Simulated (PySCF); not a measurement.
# BH2F (SMILES [H]B([H])F) at BCCD(T)/STO-3G

Aim: the energy change on altering one bond length of BH2F at BCCD(T)/STO-3G, from 2 runs. 

Program for the calculation: PySCF 2.14.0.

7 further runs of the same task are left out: 7 set aside as unsound or not needed.

## (1) The structure to begin with

BH2F: 4 atoms, total charge 0, spin state singlet. As SMILES, `[H]B([H])F`. The shape is that of a GFN2-xTB optimisation.

Bond lengths: B1–F4 1.306 Å, B1–H2 1.171 Å, B1–H3 1.171 Å. Angles: H2–B1–F4 117.3°, H3–B1–F4 117.3°, H2–B1–H3 125.4°.

## (2) The energy at BCCD(T)/STO-3G

input.xyz reads:

```xyz
4

B      0.029990     0.049200     0.000600
H      1.198420    -0.033970     0.015630
H     -0.578270     1.050180    -0.019450
F     -0.650140    -1.065400     0.003230
```

job.py reads:

```python
from pyscf import gto, cc
from pyscf.cc.bccd import bccd_kernel_

mol = gto.M(
    atom='input.xyz',
    basis='sto-3g',
    charge=0,
    spin=0,
    verbose=4,
    max_memory=1860,
)

mf = mol.RHF()
mf.conv_tol = 1e-10
mf.kernel()
if not mf.converged:
    mf = mf.newton().run(mf.mo_coeff, mf.mo_occ)

mycc = cc.CCSD(mf, frozen=2).run()
mycc = bccd_kernel_(mycc, diis=True)
e_t = mycc.ccsd_t()
etot = mycc.e_tot + e_t
print('E(%s) = %.9f' % ('BCCD(T)', etot))
```

On the command line:

```
$ OMP_NUM_THREADS=1 python job.py
```

Standard output:

```text
PySCF version 2.14.0

[INPUT] num. atoms = 4
[INPUT] num. electrons = 16
[INPUT] charge = 0
[INPUT] spin (= nelec alpha-beta = 2S) = 0
[INPUT] symmetry False subgroup None
[INPUT] Mole.unit = angstrom
[INPUT] Symbol           X                Y                Z      unit          X                Y                Z       unit  Magmom
[INPUT]  1 B      0.029990000000   0.049200000000   0.000600000000 AA    0.056672886476   0.092974525329   0.001133835675 Bohr   0.0
[INPUT]  2 H      1.198420000000  -0.033970000000   0.015630000000 AA    2.264685582201  -0.064193996451   0.029536419327 Bohr   0.0
[INPUT]  3 H     -0.578270000000   1.050180000000  -0.019450000000 AA   -1.092771926052   1.984552581496  -0.036755173123 Bohr   0.0
[INPUT]  4 F     -0.650140000000  -1.065400000000   0.003230000000 AA   -1.228586542625  -2.013314213112   0.006103815382 Bohr   0.0

nuclear repulsion = 27.5083481838548
number of shells = 8
number of NR pGTOs = 36
number of NR cGTOs = 12
basis = sto-3g
ecp = {}

******** <class 'pyscf.scf.hf.RHF'> ********
method = RHF
initial guess = minao
damping factor = 0
level_shift factor = 0
DIIS = <class 'pyscf.scf.diis.CDIIS'>
diis_start_cycle = 1
diis_space = 8
diis_damp = 0
SCF conv_tol = 1e-10
SCF conv_tol_grad = None
SCF max_cycles = 50
direct_scf = True
direct_scf_tol = 1e-13
Set gradient conv threshold to 1e-05
Initial guess from minao.
init E= -123.516737862512
  HOMO = -0.320075766708791  LUMO = 0.167503603090034  gap/eV = 13.26771
cycle= 1 E= -123.543792096525  delta_E= -0.0271  |g|= 0.37  |ddm|= 2.04
  HOMO = -0.347987769481383  LUMO = 0.244309528438372  gap/eV = 16.11723
cycle= 2 E= -123.598918199171  delta_E= -0.0551  |g|= 0.109  |ddm|= 0.639
  HOMO = -0.404589370530591  LUMO = 0.275052652820835  gap/eV = 18.49400
cycle= 3 E= -123.602664776569  delta_E= -0.00375  |g|= 0.0193  |ddm|= 0.145
  HOMO = -0.405628721296072  LUMO = 0.277609417182014  gap/eV = 18.59186
cycle= 4 E= -123.602859501412  delta_E= -0.000195  |g|= 0.00128  |ddm|= 0.0427
  HOMO = -0.405735562911799  LUMO = 0.277064227611416  gap/eV = 18.57993
cycle= 5 E= -123.602860491436  delta_E= -9.9e-07  |g|= 0.000427  |ddm|= 0.00266
  HOMO = -0.405765074757753  LUMO = 0.277133610029755  gap/eV = 18.58262
cycle= 6 E= -123.602860608026  delta_E= -1.17e-07  |g|= 8.6e-05  |ddm|= 0.000984
  HOMO = -0.405745282400496  LUMO = 0.277123034065925  gap/eV = 18.58179
cycle= 7 E= -123.602860615728  delta_E= -7.7e-09  |g|= 1.09e-05  |ddm|= 0.000274
  HOMO = -0.405743416078234  LUMO = 0.277118688936285  gap/eV = 18.58162
cycle= 8 E= -123.602860615832  delta_E= -1.04e-10  |g|= 8.85e-07  |ddm|= 3.22e-05
  HOMO = -0.405743119295871  LUMO = 0.277118790292821  gap/eV = 18.58162
cycle= 9 E= -123.602860615833  delta_E= -4.83e-13  |g|= 5.97e-08  |ddm|= 2.02e-06
  HOMO = -0.405743115688933  LUMO = 0.277118752912732  gap/eV = 18.58162
Extra cycle  E= -123.602860615833  delta_E= -2.84e-14  |g|= 2.81e-08  |ddm|= 1.06e-07
converged SCF energy = -123.602860615833

******** <class 'pyscf.cc.ccsd.CCSD'> ********
CC2 = 0
CCSD nocc = 6, nmo = 10
frozen orbitals 2
max_cycle = 50
direct = 0
conv_tol = 1e-07
conv_tol_normt = 1e-05
diis_space = 6
diis_start_cycle = 0
diis_start_energy_diff = 1e+09
Init t2, MP2 energy = -123.664388812328  E_corr(MP2) -0.0615281964949243
Init E_corr(CCSD) = -0.0615281964949245
cycle = 1  E_corr(CCSD) = -0.0692368341496223  dE = -0.00770863765  norm(t1,t2) = 0.0536849
cycle = 2  E_corr(CCSD) = -0.0753342633516656  dE = -0.0060974292  norm(t1,t2) = 0.018917
cycle = 3  E_corr(CCSD) = -0.0765727497027797  dE = -0.00123848635  norm(t1,t2) = 0.0102617
cycle = 4  E_corr(CCSD) = -0.0779719755676097  dE = -0.00139922586  norm(t1,t2) = 0.00450858
cycle = 5  E_corr(CCSD) = -0.0778313073404432  dE = 0.000140668227  norm(t1,t2) = 0.00107149
cycle = 6  E_corr(CCSD) = -0.0778385801012439  dE = -7.2727608e-06  norm(t1,t2) = 0.000139227
cycle = 7  E_corr(CCSD) = -0.077837065244105  dE = 1.51485714e-06  norm(t1,t2) = 4.7503e-05
cycle = 8  E_corr(CCSD) = -0.0778365239975752  dE = 5.4124653e-07  norm(t1,t2) = 8.676e-06
cycle = 9  E_corr(CCSD) = -0.077836480190684  dE = 4.38068912e-08  norm(t1,t2) = 2.68651e-06
CCSD converged
E(CCSD) = -123.6806970960236  E_corr = -0.07783648019068398
BCCD loop starts.

******** <class 'pyscf.cc.ccsd.CCSD'> ********
CC2 = 0
CCSD nocc = 6, nmo = 10
frozen orbitals 2
max_cycle = 50
direct = 0
conv_tol = 1e-07
conv_tol_normt = 1e-05
diis_space = 6
diis_start_cycle = 0
diis_start_energy_diff = 1e+09
Init E_corr(CCSD) = -0.0753388045859174
cycle = 1  E_corr(CCSD) = -0.089914886000913  dE = -0.0145760814  norm(t1,t2) = 0.0715914
cycle = 2  E_corr(CCSD) = -0.0838821402218407  dE = 0.00603274578  norm(t1,t2) = 0.0176346
cycle = 3  E_corr(CCSD) = -0.085021621421949  dE = -0.0011394812  norm(t1,t2) = 0.00990588
cycle = 4  E_corr(CCSD) = -0.084703291420067  dE = 0.000318330002  norm(t1,t2) = 0.00458519
cycle = 5  E_corr(CCSD) = -0.0847043213167039  dE = -1.02989664e-06  norm(t1,t2) = 0.000702686
cycle = 6  E_corr(CCSD) = -0.0846943199248424  dE = 1.00013919e-05  norm(t1,t2) = 0.000189043
cycle = 7  E_corr(CCSD) = -0.0846922882341511  dE = 2.03169069e-06  norm(t1,t2) = 3.35468e-05
cycle = 8  E_corr(CCSD) = -0.0846922758417801  dE = 1.2392371e-08  norm(t1,t2) = 8.50814e-06
CCSD converged
E(CCSD) = -123.6792833191885  E_corr = -0.08469227584178014
BCC iter:    0  E:    -123.679283319189  dE:    1.414e-03  |t1|:    1.243e-02

******** <class 'pyscf.cc.ccsd.CCSD'> ********
CC2 = 0
CCSD nocc = 6, nmo = 10
frozen orbitals 2
max_cycle = 50
direct = 0
conv_tol = 1e-07
conv_tol_normt = 1e-05
diis_space = 6
diis_start_cycle = 0
diis_start_energy_diff = 1e+09
Init E_corr(CCSD) = -0.08336642333091
cycle = 1  E_corr(CCSD) = -0.0815504583108212  dE = 0.00181596502  norm(t1,t2) = 0.0123701
cycle = 2  E_corr(CCSD) = -0.0824826124804718  dE = -0.00093215417  norm(t1,t2) = 0.00254129
cycle = 3  E_corr(CCSD) = -0.0823398931252397  dE = 0.000142719355  norm(t1,t2) = 0.00124442
cycle = 4  E_corr(CCSD) = -0.0823910069570082  dE = -5.11138318e-05  norm(t1,t2) = 0.000384237
cycle = 5  E_corr(CCSD) = -0.0823944227862344  dE = -3.41582923e-06  norm(t1,t2) = 0.000100356
cycle = 6  E_corr(CCSD) = -0.0823951807531463  dE = -7.57966912e-07  norm(t1,t2) = 2.53309e-05
cycle = 7  E_corr(CCSD) = -0.0823951114511003  dE = 6.9302046e-08  norm(t1,t2) = 6.34249e-06
CCSD converged
E(CCSD) = -123.679553736504  E_corr = -0.08239511145110034
BCC iter:    1  E:    -123.679553736504  dE:   -2.704e-04  |t1|:    1.030e-03

******** <class 'pyscf.cc.ccsd.CCSD'> ********
CC2 = 0
CCSD nocc = 6, nmo = 10
frozen orbitals 2
max_cycle = 50
direct = 0
conv_tol = 1e-07
conv_tol_normt = 1e-05
diis_space = 6
diis_start_cycle = 0
diis_start_energy_diff = 1e+09
Init E_corr(CCSD) = -0.0824696797813766
cycle = 1  E_corr(CCSD) = -0.0826211827549206  dE = -0.000151502974  norm(t1,t2) = 0.000911072
cycle = 2  E_corr(CCSD) = -0.0825488929058153  dE = 7.22898491e-05  norm(t1,t2) = 0.000212278
cycle = 3  E_corr(CCSD) = -0.0825607093106602  dE = -1.18164048e-05  norm(t1,t2) = 0.000118258
cycle = 4  E_corr(CCSD) = -0.0825558788882818  dE = 4.83042238e-06  norm(t1,t2) = 5.37532e-05
cycle = 5  E_corr(CCSD) = -0.082555945836541  dE = -6.69482592e-08  norm(t1,t2) = 9.55308e-06
CCSD converged
E(CCSD) = -123.6795354698418  E_corr = -0.08255594583654097
BCC iter:    2  E:    -123.679535469842  dE:    1.827e-05  |t1|:    7.750e-06
CCSD(T) correction = -0.00512693484320357
E(BCCD(T)) = -123.684662405
```

Wall time 1 s (1 thread of Arm Neoverse V1, shared host); peak memory 0.12 GiB.

## (3) The distorted shape

calc.py reads:

```python
from pyscf import gto, scf, cc
from pyscf.cc.bccd import bccd_kernel_

mol = gto.Mole()
mol.atom = '''
B        0.370062       0.606511      -0.000715
H        1.538492       0.523341       0.014315
H       -0.238198       1.607491      -0.020765
F       -0.650140      -1.065400       0.003230
'''
mol.max_memory = 1860
mol.verbose = 3
mol.basis = 'sto-3g'
mol.build()

mf = scf.RHF(mol)
mf.conv_tol = 1e-10
mf.kernel()
if not mf.converged:
    mf = mf.newton().run(mf.mo_coeff, mf.mo_occ)

mycc = cc.CCSD(mf, frozen=2).run()
mycc = bccd_kernel_(mycc, diis=True)
e_t = mycc.ccsd_t()
energy = mycc.e_tot + e_t
print('Final energy', energy)
```

On the command line:

```
$ OMP_NUM_THREADS=1 python calc.py
```

Standard output:

```text
converged SCF energy = -123.412197004041
E(CCSD) = -123.5248652008405  E_corr = -0.1126681967998927
BCCD loop starts.

******** <class 'pyscf.cc.ccsd.CCSD'> ********
CC2 = 0
CCSD nocc = 6, nmo = 10
frozen orbitals 2
max_cycle = 50
direct = 0
conv_tol = 1e-07
conv_tol_normt = 1e-05
diis_space = 6
diis_start_cycle = 0
diis_start_energy_diff = 1e+09
Init E_corr(CCSD) = -0.107114960404992
cycle = 1  E_corr(CCSD) = -0.131449852705374  dE = -0.0243348923  norm(t1,t2) = 0.114894
cycle = 2  E_corr(CCSD) = -0.118594142718132  dE = 0.01285571  norm(t1,t2) = 0.0440029
cycle = 3  E_corr(CCSD) = -0.121966816009541  dE = -0.00337267329  norm(t1,t2) = 0.0309823
cycle = 4  E_corr(CCSD) = -0.121857017618298  dE = 0.000109798391  norm(t1,t2) = 0.0071128
cycle = 5  E_corr(CCSD) = -0.121853306613371  dE = 3.71100493e-06  norm(t1,t2) = 0.0038321
cycle = 6  E_corr(CCSD) = -0.122234253148613  dE = -0.000380946535  norm(t1,t2) = 0.00237013
cycle = 7  E_corr(CCSD) = -0.122340789996161  dE = -0.000106536848  norm(t1,t2) = 0.000550473
cycle = 8  E_corr(CCSD) = -0.122380900688066  dE = -4.01106919e-05  norm(t1,t2) = 0.000206803
cycle = 9  E_corr(CCSD) = -0.122396394143263  dE = -1.54934552e-05  norm(t1,t2) = 6.14418e-05
cycle = 10  E_corr(CCSD) = -0.122395580215879  dE = 8.13927383e-07  norm(t1,t2) = 9.06583e-06
cycle = 11  E_corr(CCSD) = -0.122396453578927  dE = -8.73363048e-07  norm(t1,t2) = 4.45749e-06
cycle = 12  E_corr(CCSD) = -0.122396561168788  dE = -1.07589861e-07  norm(t1,t2) = 1.68999e-06
cycle = 13  E_corr(CCSD) = -0.122396519398755  dE = 4.17700329e-08  norm(t1,t2) = 9.93934e-07
CCSD converged
E(CCSD) = -123.5219121131686  E_corr = -0.1223965193987554
BCC iter:    0  E:    -123.521912113169  dE:    2.953e-03  |t1|:    2.765e-02

******** <class 'pyscf.cc.ccsd.CCSD'> ********
CC2 = 0
CCSD nocc = 6, nmo = 10
frozen orbitals 2
max_cycle = 50
direct = 0
conv_tol = 1e-07
conv_tol_normt = 1e-05
diis_space = 6
diis_start_cycle = 0
diis_start_energy_diff = 1e+09
Init E_corr(CCSD) = -0.11956519281587
cycle = 1  E_corr(CCSD) = -0.115350192053297  dE = 0.00421500076  norm(t1,t2) = 0.0287286
cycle = 2  E_corr(CCSD) = -0.11774430058265  dE = -0.00239410853  norm(t1,t2) = 0.00745354
cycle = 3  E_corr(CCSD) = -0.117294476828731  dE = 0.000449823754  norm(t1,t2) = 0.00527092
cycle = 4  E_corr(CCSD) = -0.117390060384854  dE = -9.55835561e-05  norm(t1,t2) = 0.001406
cycle = 5  E_corr(CCSD) = -0.117421737422771  dE = -3.16770379e-05  norm(t1,t2) = 0.000785652
cycle = 6  E_corr(CCSD) = -0.117380215230398  dE = 4.15221924e-05  norm(t1,t2) = 0.000471966
cycle = 7  E_corr(CCSD) = -0.117353967885343  dE = 2.62473451e-05  norm(t1,t2) = 0.000175501
cycle = 8  E_corr(CCSD) = -0.117342450459243  dE = 1.15174261e-05  norm(t1,t2) = 6.61945e-05
cycle = 9  E_corr(CCSD) = -0.117337894499469  dE = 4.55595977e-06  norm(t1,t2) = 1.89211e-05
cycle = 10  E_corr(CCSD) = -0.117338143562991  dE = -2.49063522e-07  norm(t1,t2) = 2.51608e-06
cycle = 11  E_corr(CCSD) = -0.117337927525268  dE = 2.16037723e-07  norm(t1,t2) = 1.21721e-06
cycle = 12  E_corr(CCSD) = -0.117337915019101  dE = 1.2506167e-08  norm(t1,t2) = 3.7612e-07
CCSD converged
E(CCSD) = -123.5223030669022  E_corr = -0.1173379150191011
BCC iter:    1  E:    -123.522303066902  dE:   -3.910e-04  |t1|:    2.085e-03

******** <class 'pyscf.cc.ccsd.CCSD'> ********
CC2 = 0
CCSD nocc = 6, nmo = 10
frozen orbitals 2
max_cycle = 50
direct = 0
conv_tol = 1e-07
conv_tol_normt = 1e-05
diis_space = 6
diis_start_cycle = 0
diis_start_energy_diff = 1e+09
Init E_corr(CCSD) = -0.117460866795691
cycle = 1  E_corr(CCSD) = -0.117769880960488  dE = -0.000309014165  norm(t1,t2) = 0.00197217
cycle = 2  E_corr(CCSD) = -0.117588054473785  dE = 0.000181826487  norm(t1,t2) = 0.000598167
cycle = 3  E_corr(CCSD) = -0.117625946188234  dE = -3.78917144e-05  norm(t1,t2) = 0.000437622
cycle = 4  E_corr(CCSD) = -0.117621018264959  dE = 4.92792328e-06  norm(t1,t2) = 0.000116424
cycle = 5  E_corr(CCSD) = -0.11761956948174  dE = 1.44878322e-06  norm(t1,t2) = 6.78291e-05
cycle = 6  E_corr(CCSD) = -0.117624693228172  dE = -5.12374643e-06  norm(t1,t2) = 4.04382e-05
cycle = 7  E_corr(CCSD) = -0.117626852975352  dE = -2.15974718e-06  norm(t1,t2) = 1.22202e-05
cycle = 8  E_corr(CCSD) = -0.117627555958011  dE = -7.02982659e-07  norm(t1,t2) = 4.00395e-06
cycle = 9  E_corr(CCSD) = -0.117627814631908  dE = -2.58673897e-07  norm(t1,t2) = 1.14597e-06
cycle = 10  E_corr(CCSD) = -0.117627801701986  dE = 1.29299218e-08  norm(t1,t2) = 1.52089e-07
CCSD converged
E(CCSD) = -123.5222623044583  E_corr = -0.1176278017019863
BCC iter:    2  E:    -123.522262304458  dE:    4.076e-05  |t1|:    2.564e-05

******** <class 'pyscf.cc.ccsd.CCSD'> ********
CC2 = 0
CCSD nocc = 6, nmo = 10
frozen orbitals 2
max_cycle = 50
direct = 0
conv_tol = 1e-07
conv_tol_normt = 1e-05
diis_space = 6
diis_start_cycle = 0
diis_start_energy_diff = 1e+09
Init E_corr(CCSD) = -0.11762842670378
cycle = 1  E_corr(CCSD) = -0.117629487569424  dE = -1.06086564e-06  norm(t1,t2) = 2.06108e-05
cycle = 2  E_corr(CCSD) = -0.117628718335631  dE = 7.69233793e-07  norm(t1,t2) = 5.27405e-06
cycle = 3  E_corr(CCSD) = -0.117628990044205  dE = -2.71708574e-07  norm(t1,t2) = 3.04799e-06
cycle = 4  E_corr(CCSD) = -0.117628911436676  dE = 7.86075297e-08  norm(t1,t2) = 9.37585e-07
CCSD converged
E(CCSD) = -123.5222620827093  E_corr = -0.1176289114366755
BCC iter:    3  E:    -123.522262082709  dE:    2.217e-07  |t1|:    2.832e-06
CCSD(T) correction = -0.00487876184555211
Final energy -123.52714084455475
```

It took 1.1 s on 1 thread of Arm Neoverse V1, shared host; peak memory 0.1 GiB.

## (4) Results

At BCCD(T)/STO-3G, 2 core orbitals frozen:

| quantity | value |
| --- | --- |
| first shape: total energy | -123.68466 Eh |
| first shape: correlation energy (2 core orbitals frozen) | -81.8 mEh |
| first shape: (T) correction | -5.13 mEh |
| distorted shape: total energy | -123.52714 Eh |
| distorted shape: correlation energy (2 core orbitals frozen) | -114.9 mEh |
| distorted shape: (T) correction | -4.88 mEh |
| energy change with the B1–F4 bond stretched from 1.306 to 1.959 Å | 4.286 eV |

What this shows: With the B1–F4 bond stretched from 1.306 to 1.959 Å the energy rises by 4.29 eV (99 kcal/mol). The first shape isn't relaxed at this level, so the change isn't measured from a minimum. The minimal basis adds a large error of its own. The triples (first shape) make up 6.3 % of the correlation energy. The triples (distorted shape) make up 4.2 % of the correlation energy.
